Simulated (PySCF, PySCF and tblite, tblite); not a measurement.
# i-PrOEt (C5H12O): conformers and averaged spectra, part 2 of 3

PySCF and tblite. Atoms count from 0.

## 9. Shieldings, conformer 2: WP04/pcSseg-1 in chloroform

The job: settings as JSON, then the geometry in Å.

```
{"job": {"xc": "WP04", "basis": "pcSseg-1", "solvent": "chloroform", "kind": "nmr", "pop": false}, "charge": 0, "multiplicity": 1}
C      2.398148    -0.249922     0.151406
C      1.355636    -0.092599    -0.940490
O      0.267369     0.695251    -0.539592
C     -0.744422     0.025647     0.184716
C     -1.724460    -0.654171    -0.760077
C     -1.416428     1.059355     1.065962
H      1.995861    -0.788581     1.023060
H      3.268392    -0.814718    -0.216772
H      2.743031     0.737118     0.492378
H      1.019369    -1.086859    -1.295889
H      1.800340     0.415087    -1.811588
H     -0.286672    -0.746432     0.836304
H     -1.216863    -1.384729    -1.408286
H     -2.206320     0.097069    -1.404981
H     -2.506910    -1.189663    -0.201105
H     -2.220909     0.608387     1.665665
H     -0.683281     1.519320     1.744009
H     -1.850642     1.856757     0.442930
```

What it wrote:

```text
coarse grid: 13960 points
cycle   1  E = -279.4627827060  dE =  3.192e-01  |g| = 9.667e-01  |ddm| = 3.533e+00
cycle   2  E = -279.2342622021  dE =  2.285e-01  |g| = 1.432e+00  |ddm| = 2.109e+00
cycle   3  E = -279.6466038744  dE = -4.123e-01  |g| = 1.993e-01  |ddm| = 1.575e+00
cycle   4  E = -279.6537067177  dE = -7.103e-03  |g| = 5.545e-02  |ddm| = 1.548e-01
cycle   5  E = -279.6544186556  dE = -7.119e-04  |g| = 6.455e-03  |ddm| = 4.189e-02
cycle   6  E = -279.6544266493  dE = -7.994e-06  |g| = 2.056e-03  |ddm| = 6.254e-03
final grid: 131712 points
cycle   7  E = -279.7253460364  dE = -6.273e-05  |g| = 1.239e-02  |ddm| = 3.262e-02
cycle   8  E = -279.7253093137  dE =  3.672e-05  |g| = 1.859e-02  |ddm| = 1.927e-02
cycle   9  E = -279.7253786547  dE = -6.934e-05  |g| = 1.939e-03  |ddm| = 1.160e-02
cycle  10  E = -279.7253794028  dE = -7.482e-07  |g| = 1.732e-04  |ddm| = 1.662e-03
cycle  11  E = -279.7253794086  dE = -5.729e-09  |g| = 6.330e-05  |ddm| = 1.850e-04
cycle  12  E = -279.7253794093  dE = -7.719e-10  |g| = 2.641e-05  |ddm| = 6.054e-05
converged SCF energy = -279.7253794093

GIAO shielding tensors (ppm)
atom      isotropic    diamagn.    paramagn.     s11        s22        s33       span
  0 C      156.028     249.204     -93.175    136.949    159.834    171.301     34.352
  1 C      107.814     245.838    -138.024     76.951     92.414    154.076     77.125
  2 O      258.584     404.793    -146.209    227.021    268.244    280.487     53.465
  3 C      101.504     246.859    -145.355     70.846     90.496    143.170     72.324
  4 C      151.156     249.415     -98.259    132.931    148.152    172.384     39.453
  5 C      147.152     248.871    -101.719    129.962    140.052    171.443     41.481
  6 H       30.157      32.560      -2.403     26.056     30.332     34.083      8.027
  7 H       30.804      27.648       3.156     27.125     27.882     37.405     10.280
  8 H       30.525      30.312       0.213     27.162     28.687     35.726      8.564
  9 H       28.277      32.670      -4.393     23.191     29.282     32.359      9.168
 10 H       28.213      29.945      -1.732     23.133     27.851     33.654     10.522
 11 H       28.325      35.383      -7.058     25.258     29.149     30.567      5.309
 12 H       30.009      31.871      -1.862     25.602     29.553     34.873      9.272
 13 H       30.756      30.704       0.052     27.888     28.757     35.623      7.735
 14 H       30.771      29.931       0.840     27.005     28.467     36.840      9.835
 15 H       30.610      29.652       0.958     26.840     28.440     36.551      9.711
 16 H       30.317      31.589      -1.272     26.352     28.929     35.669      9.317
 17 H       30.477      30.667      -0.189     27.717     28.687     35.028      7.310
```

Run time: 15 s. Hardware: 1 thread of AMD EPYC 9R45, shared host; peak memory 1 GiB.

In short: HOMO -8.32 eV, LUMO 0.04 eV; dipole 1.68 D.

## 10. Single-point energy, conformer 2: PBE0/def2-TZVP in chloroform

Changed since step 9:

```diff
@@ -1,2 +1,2 @@
-{"job": {"xc": "WP04", "basis": "pcSseg-1", "solvent": "chloroform", "kind": "nmr", "pop": false}, "charge": 0, "multiplicity": 1}
+{"job": {"xc": "PBE0", "basis": "def2-TZVP", "solvent": "chloroform", "kind": "sp"}, "charge": 0, "multiplicity": 1}
 C      2.398148    -0.249922     0.151406
```

What it wrote:

```text
coarse grid: 13960 points
cycle   1  E = -272.6804465175  dE =  4.025e-01  |g| = 6.277e-01  |ddm| = 2.757e+00
cycle   2  E = -272.6206799232  dE =  5.977e-02  |g| = 8.580e-01  |ddm| = 1.424e+00
cycle   3  E = -272.7602693606  dE = -1.396e-01  |g| = 1.063e-01  |ddm| = 1.023e+00
cycle   4  E = -272.7621923944  dE = -1.923e-03  |g| = 3.540e-02  |ddm| = 7.841e-02
cycle   5  E = -272.7624619563  dE = -2.696e-04  |g| = 3.735e-03  |ddm| = 2.493e-02
cycle   6  E = -272.7624644813  dE = -2.525e-06  |g| = 9.626e-04  |ddm| = 3.905e-03
final grid: 131712 points
cycle   7  E = -272.7511046603  dE = -8.540e-05  |g| = 1.202e-02  |ddm| = 7.339e-02
cycle   8  E = -272.7510827094  dE =  2.195e-05  |g| = 1.631e-02  |ddm| = 1.552e-02
cycle   9  E = -272.7511334691  dE = -5.076e-05  |g| = 1.658e-03  |ddm| = 9.109e-03
cycle  10  E = -272.7511339971  dE = -5.279e-07  |g| = 2.678e-04  |ddm| = 1.678e-03
cycle  11  E = -272.7511340133  dE = -1.629e-08  |g| = 5.382e-05  |ddm| = 3.402e-04
cycle  12  E = -272.7511340139  dE = -5.571e-10  |g| = 2.430e-05  |ddm| = 5.483e-05
converged SCF energy = -272.7511340139
```

Run time: 15 s. Hardware: 1 thread of AMD EPYC 9R45, shared host; peak memory 0.99 GiB.

Key values: HOMO -7.21 eV, LUMO 1.33 eV; dipole 1.53 D.

## 11. Shieldings, conformer 3: WP04/pcSseg-1 in chloroform

The job: settings as JSON, then the geometry in Å.

```
{"job": {"xc": "WP04", "basis": "pcSseg-1", "solvent": "chloroform", "kind": "nmr", "pop": false}, "charge": 0, "multiplicity": 1}
C      2.591167     0.416484    -0.455387
C      1.259808     0.233102     0.235608
O      0.259883     0.728479    -0.611746
C     -1.064105     0.756494    -0.119185
C     -1.241563     1.764512     1.009572
C     -1.587375    -0.626315     0.246447
H      2.777566     1.482640    -0.653245
H      3.412014     0.025619     0.164808
H      2.597497    -0.113401    -1.419970
H      1.265241     0.763794     1.208484
H      1.098722    -0.840093     0.461281
H     -1.645174     1.117330    -0.984548
H     -2.309629     1.904020     1.234292
H     -0.819077     2.737859     0.719735
H     -0.750906     1.436910     1.939641
H     -1.118202    -1.018062     1.162702
H     -2.672615    -0.589314     0.423530
H     -1.395847    -1.336676    -0.571717
```

What it wrote:

```text
coarse grid: 13960 points
cycle   1  E = -279.4621654756  dE =  3.170e-01  |g| = 9.641e-01  |ddm| = 3.522e+00
cycle   2  E = -279.2438796203  dE =  2.183e-01  |g| = 1.416e+00  |ddm| = 2.124e+00
cycle   3  E = -279.6448658064  dE = -4.010e-01  |g| = 1.944e-01  |ddm| = 1.581e+00
cycle   4  E = -279.6516182022  dE = -6.752e-03  |g| = 5.409e-02  |ddm| = 1.517e-01
cycle   5  E = -279.6522934301  dE = -6.752e-04  |g| = 6.735e-03  |ddm| = 4.118e-02
cycle   6  E = -279.6523023240  dE = -8.894e-06  |g| = 1.366e-03  |ddm| = 6.346e-03
final grid: 131712 points
cycle   7  E = -279.7238504791  dE = -7.719e-05  |g| = 1.255e-02  |ddm| = 3.934e-02
cycle   8  E = -279.7238127419  dE =  3.774e-05  |g| = 1.889e-02  |ddm| = 1.948e-02
cycle   9  E = -279.7238837235  dE = -7.098e-05  |g| = 1.986e-03  |ddm| = 1.181e-02
cycle  10  E = -279.7238845056  dE = -7.821e-07  |g| = 1.968e-04  |ddm| = 1.744e-03
cycle  11  E = -279.7238845140  dE = -8.318e-09  |g| = 3.797e-05  |ddm| = 2.058e-04
cycle  12  E = -279.7238845142  dE = -2.565e-10  |g| = 1.511e-05  |ddm| = 4.374e-05
converged SCF energy = -279.7238845142

GIAO shielding tensors (ppm)
atom      isotropic    diamagn.    paramagn.     s11        s22        s33       span
  0 C      153.535     247.379     -93.844    139.967    149.664    170.973     31.005
  1 C      114.303     248.889    -134.587     91.273    100.375    151.260     59.987
  2 O      257.447     404.281    -146.834    230.457    231.912    309.973     79.515
  3 C       99.807     243.589    -143.782     68.886     87.316    143.220     74.333
  4 C      151.553     249.494     -97.940    131.359    149.506    173.794     42.435
  5 C      150.906     251.570    -100.664    133.065    147.538    172.115     39.049
  6 H       30.384      29.232       1.152     26.681     28.920     35.550      8.868
  7 H       30.523      27.812       2.711     26.923     27.850     36.796      9.873
  8 H       30.361      30.399      -0.039     26.729     28.771     35.582      8.854
  9 H       28.350      33.393      -5.043     23.283     29.761     32.006      8.723
 10 H       28.373      34.541      -6.168     23.188     29.684     32.247      9.059
 11 H       27.874      31.286      -3.412     24.730     26.783     32.108      7.378
 12 H       30.652      28.456       2.197     26.877     28.689     36.391      9.515
 13 H       30.419      30.005       0.414     26.783     28.303     36.171      9.387
 14 H       30.037      31.901      -1.863     26.735     29.610     33.767      7.032
 15 H       30.150      33.173      -3.024     27.054     29.537     33.859      6.805
 16 H       30.594      29.857       0.737     26.893     28.567     36.323      9.429
 17 H       30.331      32.504      -2.172     26.724     28.238     36.032      9.308
```

Wall time 15 s (1 thread of AMD EPYC 9R45, shared host); peak memory 1 GiB.

In short: HOMO -8.34 eV, LUMO 0.09 eV; dipole 1.65 D.

## 12. Single-point energy, conformer 3: PBE0/def2-TZVP in chloroform

Changed since step 11:

```diff
@@ -1,2 +1,2 @@
-{"job": {"xc": "WP04", "basis": "pcSseg-1", "solvent": "chloroform", "kind": "nmr", "pop": false}, "charge": 0, "multiplicity": 1}
+{"job": {"xc": "PBE0", "basis": "def2-TZVP", "solvent": "chloroform", "kind": "sp"}, "charge": 0, "multiplicity": 1}
 C      2.591167     0.416484    -0.455387
```

What it wrote:

```text
coarse grid: 13960 points
cycle   1  E = -272.6800093411  dE =  4.001e-01  |g| = 6.250e-01  |ddm| = 2.781e+00
cycle   2  E = -272.6222503151  dE =  5.776e-02  |g| = 8.515e-01  |ddm| = 1.698e+00
cycle   3  E = -272.7589069964  dE = -1.367e-01  |g| = 1.056e-01  |ddm| = 1.245e+00
cycle   4  E = -272.7608067006  dE = -1.900e-03  |g| = 3.518e-02  |ddm| = 8.395e-02
cycle   5  E = -272.7610720791  dE = -2.654e-04  |g| = 4.190e-03  |ddm| = 2.609e-02
cycle   6  E = -272.7610753829  dE = -3.304e-06  |g| = 7.074e-04  |ddm| = 4.819e-03
final grid: 131712 points
cycle   7  E = -272.7498315653  dE = -9.993e-05  |g| = 1.188e-02  |ddm| = 8.851e-02
cycle   8  E = -272.7498102440  dE =  2.132e-05  |g| = 1.613e-02  |ddm| = 1.689e-02
cycle   9  E = -272.7498597958  dE = -4.955e-05  |g| = 1.663e-03  |ddm| = 9.827e-03
cycle  10  E = -272.7498603154  dE = -5.196e-07  |g| = 3.181e-04  |ddm| = 2.036e-03
cycle  11  E = -272.7498603384  dE = -2.296e-08  |g| = 5.248e-05  |ddm| = 4.682e-04
cycle  12  E = -272.7498603389  dE = -5.845e-10  |g| = 1.792e-05  |ddm| = 7.711e-05
converged SCF energy = -272.7498603389
```

Run time: 15 s. Hardware: 1 thread of AMD EPYC 9R45, shared host; peak memory 0.99 GiB.

Key values: HOMO -7.22 eV, LUMO 1.31 eV; dipole 1.48 D.

## 13. Couplings, conformer 1: B3LYP/pcSseg-1+pcJ-1

The job: settings as JSON, then the geometry in Å.

```
{"job": {"xc": "B3LYP", "basis": {"default": "pcSseg-1", "H": "pcJ-1"}, "nuclei": ["H", "F", "P", "Si", "B"], "kind": "j"}, "charge": 0, "multiplicity": 1}
C      2.706055    -0.134878    -0.168181
C      1.321714    -0.482973    -0.662437
O      0.395105     0.337780    -0.010965
C     -0.931871     0.259164    -0.478849
C     -1.650559     1.485327     0.047537
C     -1.613294    -1.033886    -0.051617
H      2.773081    -0.284555     0.919838
H      3.464946    -0.765579    -0.654567
H      2.936458     0.919924    -0.380683
H      1.113363    -1.556276    -0.475340
H      1.255529    -0.337326    -1.762027
H     -0.920476     0.301242    -1.589938
H     -1.134038     2.399194    -0.279646
H     -1.658557     1.473737     1.148696
H     -2.690636     1.518412    -0.309289
H     -1.102026    -1.920896    -0.454712
H     -1.619245    -1.110501     1.047224
H     -2.654306    -1.061594    -0.408372
```

What it wrote:

```text
coarse grid: 13960 points
cycle   1  E = -272.8083027354  dE =  3.772e-01  |g| = 7.030e-01  |ddm| = 2.985e+00
cycle   2  E = -272.6823662185  dE =  1.259e-01  |g| = 1.069e+00  |ddm| = 1.756e+00
cycle   3  E = -272.9091130133  dE = -2.267e-01  |g| = 1.335e-01  |ddm| = 1.271e+00
cycle   4  E = -272.9123073651  dE = -3.194e-03  |g| = 4.026e-02  |ddm| = 1.151e-01
cycle   5  E = -272.9126693692  dE = -3.620e-04  |g| = 4.766e-03  |ddm| = 3.081e-02
cycle   6  E = -272.9126740513  dE = -4.682e-06  |g| = 1.323e-03  |ddm| = 5.782e-03
final grid: 131712 points
cycle   7  E = -272.9722578397  dE = -4.894e-05  |g| = 7.715e-03  |ddm| = 2.476e-02
cycle   8  E = -272.9722488092  dE =  9.031e-06  |g| = 1.009e-02  |ddm| = 1.225e-02
cycle   9  E = -272.9722717091  dE = -2.290e-05  |g| = 9.943e-04  |ddm| = 6.783e-03
cycle  10  E = -272.9722718851  dE = -1.760e-07  |g| = 2.348e-04  |ddm| = 1.105e-03
cycle  11  E = -272.9722718956  dE = -1.056e-08  |g| = 3.729e-05  |ddm| = 2.258e-04
cycle  12  E = -272.9722718959  dE = -2.676e-10  |g| = 1.598e-05  |ddm| = 4.418e-05
converged SCF energy = -272.9722718959

Indirect spin-spin couplings (Hz)
  i      j    bonds     total        FC       PSO       DSO        SD
  6 H    7 H    2    -14.342   -14.191     2.463    -2.614         -
  6 H    8 H    2    -13.393   -13.267     2.329    -2.455         -
  6 H    9 H    3      5.251     5.368     0.315    -0.433         -
  6 H   10 H    3     15.533    15.981     2.356    -2.805         -
  6 H   11 H    5     -0.154     0.068     1.111    -1.333         -
  7 H    8 H    2    -13.984   -13.826     2.469    -2.627         -
  7 H    9 H    3      2.218     2.302     0.264    -0.348         -
  7 H   10 H    3      2.159     2.266     0.320    -0.427         -
  7 H   11 H    5     -0.322    -0.175     0.731    -0.878         -
  7 H   14 H    6      0.238     0.392     0.846    -1.000         -
  7 H   17 H    6      0.157     0.307     0.810    -0.960         -
  8 H    9 H    3     15.275    15.717     2.353    -2.795         -
  8 H   10 H    3      5.581     5.698     0.305    -0.423         -
  8 H   16 H    6     -0.170    -0.020     0.710    -0.861         -
  9 H   10 H    2     -9.399    -9.355     1.581    -1.626         -
  9 H   11 H    4      0.270     0.381     0.242    -0.353         -
  9 H   12 H    5     -0.188     0.040     1.167    -1.396         -
  9 H   13 H    5     -0.189    -0.005     0.815    -0.999         -
  9 H   14 H    5     -0.305    -0.111     1.023    -1.217         -
  9 H   17 H    5     -0.347    -0.225     0.736    -0.858         -
 10 H   11 H    4      0.240    -0.123    -1.914     2.277         -
 10 H   14 H    5     -0.346    -0.192     0.768    -0.923         -
 10 H   16 H    5     -0.254    -0.033     1.118    -1.340         -
 10 H   17 H    5     -0.218    -0.069     0.734    -0.883         -
 11 H   12 H    3      4.485     4.546     0.125    -0.187         -
 11 H   13 H    3     13.634    14.062     2.303    -2.732         -
 11 H   14 H    3      2.487     2.555     0.185    -0.253         -
 11 H   15 H    3      4.394     4.454     0.094    -0.154         -
 11 H   16 H    3     13.101    13.516     2.280    -2.696         -
 11 H   17 H    3      1.805     1.853     0.185    -0.233         -
 12 H   13 H    2    -13.731   -13.640     2.231    -2.322         -
 12 H   14 H    2    -13.668   -13.548     2.388    -2.508         -
 12 H   15 H    4      3.513     3.777     1.559    -1.822         -
 12 H   16 H    4     -0.538    -0.294     1.336    -1.579         -
 12 H   17 H    4      0.273     0.515     1.299    -1.541         -
 13 H   14 H    2    -13.907   -13.804     2.319    -2.422         -
 13 H   15 H    4     -0.553    -0.305     1.311    -1.559         -
 13 H   17 H    4     -0.377    -0.237     0.435    -0.575         -
 14 H   16 H    4     -0.341    -0.205     0.449    -0.585         -
 14 H   17 H    4      0.676     0.531    -1.035     1.179         -
 15 H   16 H    2    -13.092   -13.021     2.184    -2.254         -
 15 H   17 H    2    -14.847   -14.781     2.252    -2.319         -
 16 H   17 H    2    -14.210   -14.112     2.285    -2.383         -
```

It took 25 s on 1 thread of AMD EPYC 9R45, shared host; peak memory 0.95 GiB.

In short: HOMO -7.00 eV, LUMO 1.14 eV; dipole 1.14 D.

## 14. Couplings, conformer 2: B3LYP/pcSseg-1+pcJ-1

The job: settings as JSON, then the geometry in Å.

```
{"job": {"xc": "B3LYP", "basis": {"default": "pcSseg-1", "H": "pcJ-1"}, "nuclei": ["H", "F", "P", "Si", "B"], "kind": "j"}, "charge": 0, "multiplicity": 1}
C      2.398148    -0.249922     0.151406
C      1.355636    -0.092599    -0.940490
O      0.267369     0.695251    -0.539592
C     -0.744422     0.025647     0.184716
C     -1.724460    -0.654171    -0.760077
C     -1.416428     1.059355     1.065962
H      1.995861    -0.788581     1.023060
H      3.268392    -0.814718    -0.216772
H      2.743031     0.737118     0.492378
H      1.019369    -1.086859    -1.295889
H      1.800340     0.415087    -1.811588
H     -0.286672    -0.746432     0.836304
H     -1.216863    -1.384729    -1.408286
H     -2.206320     0.097069    -1.404981
H     -2.506910    -1.189663    -0.201105
H     -2.220909     0.608387     1.665665
H     -0.683281     1.519320     1.744009
H     -1.850642     1.856757     0.442930
```

What it wrote:

```text
coarse grid: 13960 points
cycle   1  E = -272.8058906398  dE =  3.703e-01  |g| = 7.019e-01  |ddm| = 2.999e+00
cycle   2  E = -272.6892298039  dE =  1.167e-01  |g| = 1.048e+00  |ddm| = 1.687e+00
cycle   3  E = -272.9064822175  dE = -2.173e-01  |g| = 1.350e-01  |ddm| = 1.211e+00
cycle   4  E = -272.9097436193  dE = -3.261e-03  |g| = 4.003e-02  |ddm| = 1.137e-01
cycle   5  E = -272.9101018266  dE = -3.582e-04  |g| = 5.185e-03  |ddm| = 3.097e-02
cycle   6  E = -272.9101067258  dE = -4.899e-06  |g| = 1.820e-03  |ddm| = 5.709e-03
final grid: 131712 points
cycle   7  E = -272.9705120784  dE = -4.627e-05  |g| = 8.484e-03  |ddm| = 2.245e-02
cycle   8  E = -272.9704992461  dE =  1.283e-05  |g| = 1.157e-02  |ddm| = 1.351e-02
cycle   9  E = -272.9705284528  dE = -2.921e-05  |g| = 1.176e-03  |ddm| = 7.766e-03
cycle  10  E = -272.9705287073  dE = -2.545e-07  |g| = 2.212e-04  |ddm| = 1.228e-03
cycle  11  E = -272.9705287167  dE = -9.405e-09  |g| = 5.016e-05  |ddm| = 2.334e-04
cycle  12  E = -272.9705287172  dE = -4.975e-10  |g| = 1.937e-05  |ddm| = 5.496e-05
converged SCF energy = -272.9705287172

Indirect spin-spin couplings (Hz)
  i      j    bonds     total        FC       PSO       DSO        SD
  6 H    7 H    2    -14.870   -14.763     2.341    -2.449         -
  6 H    8 H    2    -13.033   -12.937     2.263    -2.360         -
  6 H    9 H    3      5.296     5.406     0.259    -0.368         -
  6 H   10 H    3     16.110    16.559     2.353    -2.803         -
  7 H    8 H    2    -14.310   -14.175     2.445    -2.580         -
  7 H    9 H    3      1.608     1.688     0.288    -0.368         -
  7 H   10 H    3      2.470     2.564     0.337    -0.431         -
  7 H   11 H    5     -0.238    -0.136     0.499    -0.601         -
  8 H    9 H    3     14.840    15.277     2.316    -2.753         -
  8 H   10 H    3      5.134     5.249     0.374    -0.490         -
  8 H   13 H    6     -0.180    -0.015     0.845    -1.010         -
  9 H   10 H    2    -14.240   -14.147     1.656    -1.749         -
  9 H   14 H    5     -0.166    -0.073     0.492    -0.586         -
  9 H   15 H    5     -0.312    -0.134     0.927    -1.106         -
  9 H   16 H    5     -0.218    -0.006     1.022    -1.234         -
 10 H   11 H    4     -0.949    -0.624     1.618    -1.942         -
 10 H   17 H    5     -0.216    -0.055     0.756    -0.917         -
 11 H   12 H    3      4.146     4.205     0.114    -0.174         -
 11 H   13 H    3     13.147    13.560     2.256    -2.669         -
 11 H   14 H    3      2.002     2.032     0.096    -0.127         -
 11 H   15 H    3      2.410     2.472     0.157    -0.218         -
 11 H   16 H    3      4.661     4.705     0.037    -0.082         -
 11 H   17 H    3     13.579    14.001     2.272    -2.694         -
 12 H   13 H    2    -13.430   -13.364     2.185    -2.250         -
 12 H   14 H    2    -14.563   -14.493     2.264    -2.335         -
 12 H   15 H    4      0.200     0.439     1.284    -1.523         -
 12 H   16 H    4      3.528     3.790     1.558    -1.820         -
 12 H   17 H    4     -0.569    -0.326     1.295    -1.538         -
 13 H   14 H    2    -13.732   -13.635     2.306    -2.403         -
 13 H   15 H    4     -0.343    -0.219     0.385    -0.510         -
 13 H   16 H    4     -0.493    -0.252     1.340    -1.581         -
 14 H   15 H    4      0.732     0.597    -0.994     1.129         -
 14 H   17 H    4     -0.362    -0.213     0.508    -0.657         -
 15 H   16 H    2    -13.549   -13.433     2.372    -2.489         -
 15 H   17 H    2    -13.935   -13.836     2.309    -2.409         -
 16 H   17 H    2    -13.792   -13.706     2.216    -2.302         -
```

Wall time 23 s (1 thread of AMD EPYC 9R45, shared host); peak memory 0.95 GiB.

This run: HOMO -6.94 eV, LUMO 1.07 eV; dipole 1.24 D.

[end of part 2 of 3]
